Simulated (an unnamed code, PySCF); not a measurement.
Atom: Li, charge 0, multiplicity 2.

Wanted: ionisation energy (to the singlet state of charge +1; each state is the SCF solution reached for its spin), in eV. Cores are frozen in the correlated levels unless marked. UHF or UKS for open shells. No spin-orbit coupling. No relativistic terms. 

| level | program | ionisation energy (eV) |
|---|---|---|
| HF/def2-SVPD | unnamed code | 5.23 |
| SVWN5/def2-TZVPD | unnamed code | 5.47 |
| CAM-B3LYP/def2-TZVPD | unnamed code | 5.60 |
| MP2/def2-QZVPPD | unnamed code | 5.34 |
| RI-MP2/def2-TZVPPD | unnamed code | 5.34 |
| CCSD(T)/def2-SVPD | unnamed code | 5.23 |

For comparison, minus the highest occupied orbital energy (PySCF): 3.27 eV at BP86/def2-TZVPD, 4.65 eV at CAM-B3LYP/def2-TZVPD, 3.21 eV at MN15/def2-TZVPD.

The unnamed code is a program for electronic structure.
